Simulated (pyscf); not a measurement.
This saddle point was located with ωB97X-D3(BJ)/def2-SVP in PySCF.

```xyz
8

C      0.1674    -1.7949    -1.0586
C      0.0152    -0.7007    -0.2141
C     -0.4654     0.0156     0.7636
C     -0.9758     0.7800     1.7002
H      1.0983    -0.5196    -0.5953
H     -0.0374    -1.4599    -2.1007
H     -0.8540     0.5369     2.7633
H     -1.5452     1.6856     1.4556
```
Charge 0, spin multiplicity 1.

Surface: singlet, charge 0. Lowest wavenumbers (cm⁻¹): 366i, 223, 284, 360, 689.

**Question.** Name the species on either side of this saddle.

**Answer.** `[CH2]=[C]=[C]=[CH2]` ⇌ `[CH][CH]=[C]=[CH2]` [singlet], a hydrogen shift read from left to right: C–H broken and C–H formed. At CCSD(T)/def2-TZVPP + ΔMP2(QZVPP) it lies +76.2 kcal/mol from the left side and +13.9 kcal/mol from the right (each side as separated species at their lowest minima found). H₂C=C=C=CH₂ lies 7.2 kcal/mol over its isomer HC≡C–CH=CH₂, and others may lie lower still (electronic energy, ωB97M-D3(BJ)). :HC–CH=C=CH₂ [singlet] lies 66.6 kcal/mol over its isomer HC≡C–CH=CH₂, and others may lie lower still (electronic energy, ωB97M-D3(BJ)). One saddle was located; it need not be the lowest between these sides. A restricted singlet here is unstable towards spin polarisation, as is usual where a triplet lies low; its energy is less safe. The CCSD(T) − MP2 part came from the unnamed code, without density fitting, on the same reference.
